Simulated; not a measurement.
## Relaxing Ni₃Au

All numbers below come from an electronic-structure code, DFT PBE, scalar-relativistic, plane waves, PAW. Cutoff 420 eV, Γ-centred k mesh, Gaussian smearing, collinear spin, first started from parallel moments.

Ni₃Au was placed on the BiF3 (D0_3) structure type (Fm-3m, No. 225), with Au in place of Bi, Ni in place of F, at a guessed volume.

```
Ni Au
1.0
     0.00000    3.00033    3.00033
     3.00033    0.00000    3.00033
     3.00033    3.00033    0.00000
Ni Au
3 1
Direct
  0.50000 0.50000 0.50000
  0.25000 0.25000 0.25000
  0.75000 0.75000 0.75000
  0.00000 0.00000 0.00000
```

Cell and atoms relax at zero pressure; the relaxation can't lower the symmetry of the start. After a coarse first stage the cell is made exact in the group found at 0.06 Å.

Formation energies are uncorrected and refer to the elements' standard structures at the same level.

Which crystal results?

It keeps Fm-3m (No. 225). The result has the BiF3 (D0_3) structure. Conventional cell: a = 5.891 Å. Around Ni on Wyckoff site b (1 atom of the primitive cell) lie 8 Ni at 2.55 Å and 6 Au at 2.95 Å; Ni on Wyckoff site c (2 atoms of the primitive cell) is coordinated by 4 Au at 2.55 Å, 4 Ni at 2.55 Å and 6 Ni at 2.95 Å; Au has 8 Ni at 2.55 Å and 6 Ni at 2.95 Å.

```
Ni Au
1.0
     0.00000    2.94549    2.94549
     2.94549    0.00000    2.94549
     2.94549    2.94549    0.00000
Ni Au
3 1
Cartesian
  2.9455 2.9455 2.9455
  1.4727 1.4727 1.4727
  4.4182 4.4182 4.4182
  0.0000 0.0000 0.0000
```

What are its volume, energy, gap and moment?

The volume per atom is 12.78 Å³. The density is 12.12 g/cm³. The energy over the elements is 0.16 eV/atom and the gap on the 14×14×14 mesh is 0 eV (a metal). The net moment per atom is 0.38 μB and the largest site moment is 0.60 μB.

The final run used a 14×14×14 mesh on its 4-atom cell and 0.10 eV smearing. For metals, differences of a few meV/atom aren't resolved. Spin–orbit coupling is left out. A structure relaxed within its symmetry needn't be a true minimum.

Cost: 3 runs of about 2.3 core-minutes in all, on Arm Neoverse V1 (shared hosts).